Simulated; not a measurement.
Reaction (hydrogenolysis of a C–C bond): `CC#CCF` + H₂ → `C#CC` + `CF`

Program: an electronic-structure code. Geometries: PBE0-D4/def2-TZVP. ΔE: electronic, gas phase. CBS: MP2 limit from def2 TZ/QZ plus the TZ coupled-cluster correction, frozen cores. This one scheme is used for every species.

```csv
species,CCSD(T)/CBS(def2) energy (Eh)
`CC#CCF`,-254.93801
H₂,-1.17544
`C#CC`,-116.49627
`CF`,-139.63461
```

Question: Work out ΔE.

Answer: ΔE = (-116.49627) + (-139.63461) − (-254.93801) − (-1.17544) = -0.01743 Eh = -0.47 eV.

Question: What do rigid-rotor, harmonic-oscillator terms from PBE0-D4/def2-TZVP frequencies (298.15 K, 1 bar) make of the CCSD(T)/CBS value? (An estimate is asked.)

Answer: Computed: ΔZPE = +0.20 eV, ΔH = -0.32 eV, ΔS = 6 J/(mol·K), ΔG = -0.34 eV. Modes under 50 cm⁻¹ make the entropy rough.

Largest T1 diagnostic among the species: 0.011.

In def2-TZVPP, CCSD(T) changes the Hartree–Fock value by +0.18 eV (the triples alone add +0.04 eV) and MP2 changes it by +0.23 eV. At CCSD(T), def2-SVP lies +0.03 eV from the extrapolated value and def2-TZVPP +0.01 eV.

Wall times of runs on species here (2 to 10 atoms): CCSD(T)/def2-SVP single point (4 runs), 0.1 to 3.7 s each; PBE0-D4/def2-TZVP vibrational analysis (4 runs), 0.15 s to 4.5 min each. They ran on 2 to 4 threads of Arm Neoverse V1 (where recorded). Some hosts were shared, and the program was a development build.
